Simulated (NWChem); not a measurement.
# C3H9N (propylamine): wB97X/6-31G(d) (spherical functions)

What is the vertical ionisation energy of C3H9N (propylamine) at wB97X/6-31G* (spherical functions)? 

Program for the calculation: NWChem 7.3.0.

## (1) Starting point

C3H9N: 13 atoms, total charge 0, spin state singlet. SMILES: `CCCN`. The shape is that of a PBE0-D4/def2-TZVP optimisation.

Bond lengths: C1–C2 1.519 Å, C2–C3 1.526 Å, C3–N4 1.453 Å, C1–H5 1.092 Å, C1–H6 1.094 Å, C1–H7 1.093 Å, C2–H8 1.097 Å, C2–H9 1.096 Å, C3–H10 1.096 Å, C3–H11 1.095 Å, N4–H12 1.013 Å, N4–H13 1.012 Å. Some angles: C1–C2–C3 113.6°, C2–C3–N4 116.6°, C1–C2–H8 109.8°, C1–C2–H9 109.6°, C3–C2–H8 108.9°, C3–C2–H9 108.5°, C2–C1–H5 111.5°, C2–C1–H6 111.0°, C2–C1–H7 111.6°, C2–C3–H10 109.2°.

## (2) The energy at wB97X/6-31G(d) (spherical functions)

File c3h9n.xyz:

```xyz
13
C3H9N wB97X
C     -1.377900     0.221800     0.509700
C     -0.298300    -0.788700     0.163000
C      1.099100    -0.182300     0.067600
N      1.304000     0.822500    -0.961500
H     -2.359000    -0.251500     0.588100
H     -1.167200     0.709300     1.466500
H     -1.456900     1.003200    -0.251000
H     -0.539700    -1.277600    -0.788900
H     -0.282600    -1.582700     0.918600
H      1.361700     0.270300     1.030600
H      1.826800    -0.983100    -0.098000
H      1.066200     0.451400    -1.873800
H      0.709100     1.626300    -0.805800
```

File c3h9n.nw:

```
start c3h9n
title "C3H9N wB97X"
memory total 2200 mb
geometry units angstrom noautosym nocenter noautoz
load format xyz c3h9n.xyz
end
basis spherical bse
* library 6-31G*
end
dft
xc wb97x
grid xfine
convergence energy 1e-08
iterations 100
mulliken
print low
end
task dft energy
```

Run with:

```console
$ nwchem c3h9n.nw > c3h9n.out
```

The program printed:

```text
Northwest Computational Chemistry Package (NWChem) 7.3.0
             --------------------------------------------------------

           Job information
           ---------------

    nwchem branch   = 7.3.0
    use scalapack   = T
    input           = c3h9n.nw
    prefix          = c3h9n.
    data base       = ./c3h9n.db
    status          = startup
    nproc           =        1

           Memory information
           ------------------

    heap     =     72089594 doubles =      550.0 Mbytes
    stack    =     72089599 doubles =      550.0 Mbytes
    global   =    144179200 doubles =     1100.0 Mbytes (distinct from heap & stack)
    total    =    288358393 doubles =     2200.0 Mbytes
    verify   = yes
    hardfail = no

           Directory information
           ---------------------

  0 permanent = .
  0 scratch   = .

[... 31 lines left out ...]
            Nuclear Dipole moment (a.u.)
[... 103 lines left out ...]
   convergence    iter        energy       DeltaE   RMS-Dens  Diis-err    time
[... 12 lines left out ...]
         Total DFT energy =     -174.432812179830
      One electron energy =     -498.412714678302
           Coulomb energy =      216.912876222372
    Exchange-Corr. energy =      -26.567717258150
 Nuclear repulsion energy =      133.634743534250
[... 1 line left out ...]
 Numeric. integr. density =       34.000000116744

     Total iterative time =    148.3s

     ---------------------------------------------
      Total Density - Mulliken Population Analysis
     ---------------------------------------------

    Atom       Charge   Shell Charges
 -----------   ------   -------------------------------------------------------
    1 C    6     6.48   2.00  0.65  2.12  0.63  1.04  0.04
    2 C    6     6.29   2.00  0.65  2.10  0.58  0.91  0.04
    3 C    6     6.16   2.00  0.66  2.07  0.55  0.82  0.06
[... 9 lines of this table left out ...]
   13 H    1     0.69   0.51  0.18

     -------------------------------------------
      Total Density - Lowdin Population Analysis
     -------------------------------------------

    Atom       Charge   Shell Charges
 -----------   ------   -------------------------------------------------------
    1 C    6     6.38   1.99  0.54  1.92  0.43  1.43  0.07
    2 C    6     6.26   1.99  0.53  1.91  0.41  1.33  0.09
    3 C    6     6.19   1.99  0.52  1.88  0.41  1.27  0.12
[... 9 lines of this table left out ...]
   13 H    1     0.78   0.48  0.29

 Task  times  cpu:      149.0s     wall:      149.0s
 Total times  cpu:      149.0s     wall:      149.0s
```

It took 2.5 min on 1 thread of Intel Xeon Platinum 8175M at 2.50GHz (Skylake/Cascade Lake), shared host; peak memory 0.15 GiB.

## (3) The doublet cation

File input.nw:

```
start input
title "C3H9N"
memory 2200 mb
charge 1

geometry units angstrom noautosym nocenter noautoz
C       -1.377900       0.221800       0.509700
C       -0.298300      -0.788700       0.163000
C        1.099100      -0.182300       0.067600
N        1.304000       0.822500      -0.961500
H       -2.359000      -0.251500       0.588100
H       -1.167200       0.709300       1.466500
H       -1.456900       1.003200      -0.251000
H       -0.539700      -1.277600      -0.788900
H       -0.282600      -1.582700       0.918600
H        1.361700       0.270300       1.030600
H        1.826800      -0.983100      -0.098000
H        1.066200       0.451400      -1.873800
H        0.709100       1.626300      -0.805800
end

basis spherical bse
C library 6-31G*
N library 6-31G*
H library 6-31G*
end

dft
xc wb97x
mult 2
grid xfine
convergence energy 1e-08
maxiter 100
mulliken
print low
end

task dft energy
```

Run with:

```console
$ nwchem input.nw > input.out
```

The program printed:

```text
Northwest Computational Chemistry Package (NWChem) 7.3.0
             --------------------------------------------------------

           Job information
           ---------------

    nwchem branch   = 7.3.0
    use scalapack   = T
    input           = input.nw
    prefix          = input.
    data base       = ./input.db
    status          = startup
    nproc           =        1

           Memory information
           ------------------

    heap     =     72089596 doubles =      550.0 Mbytes
    stack    =     72089601 doubles =      550.0 Mbytes
    global   =    144179200 doubles =     1100.0 Mbytes (distinct from heap & stack)
    total    =    288358397 doubles =     2200.0 Mbytes
    verify   = yes
    hardfail = no

           Directory information
           ---------------------

  0 permanent = .
  0 scratch   = .

[... 31 lines left out ...]
            Nuclear Dipole moment (a.u.)
[... 109 lines left out ...]
   convergence    iter        energy       DeltaE   RMS-Dens  Diis-err    time
[... 13 lines left out ...]
         Total DFT energy =     -174.095863218534
      One electron energy =     -489.895058415836
           Coulomb energy =      208.381176607492
    Exchange-Corr. energy =      -26.216724944441
 Nuclear repulsion energy =      133.634743534250
[... 33 lines left out ...]
    Atom       Charge   Shell Charges
 -----------   ------   -------------------------------------------------------
    1 C    6     6.39   1.99  0.54  1.94  0.44  1.41  0.07
    2 C    6     6.22   1.99  0.53  1.90  0.41  1.30  0.09
    3 C    6     6.18   1.99  0.54  1.90  0.41  1.24  0.11
[... 9 lines of this table left out ...]
   13 H    1     0.69   0.46  0.24

     ------------------------------------------
      Spin Density - Lowdin Population Analysis
     ------------------------------------------

    Atom       Charge   Shell Charges
 -----------   ------   -------------------------------------------------------
    1 C    6     0.00  -0.00 -0.00  0.00 -0.00  0.00  0.00
    2 C    6     0.12   0.00  0.01  0.10  0.00  0.02  0.00
    3 C    6     0.04  -0.00 -0.00  0.04 -0.00 -0.01  0.01
[... 9 lines of this table left out ...]
   13 H    1    -0.01  -0.00 -0.01

     --------------------------
     Expectation value of S2:
     --------------------------
      <S2> =      0.7550 (Exact =     0.7500)

 Task  times  cpu:      275.4s     wall:      275.4s
 Total times  cpu:      275.5s     wall:      275.5s
```

It took 4.6 min on 1 thread of Intel Xeon Platinum 8175M at 2.50GHz (Skylake/Cascade Lake), shared host; peak memory 0.15 GiB.

## (4) Outcome

At wB97X/6-31G* (spherical functions):

| quantity | value |
| --- | --- |
| singlet C3H9N: total energy | -174.43281 Eh |
| doublet cation: total energy | -174.09586 Eh |
| doublet cation: ⟨S²⟩ | 0.755 |
| vertical ionisation energy (to the doublet cation) | 9.169 eV |

In words: Removing an electron at fixed nuclei costs 9.17 eV (211 kcal/mol).
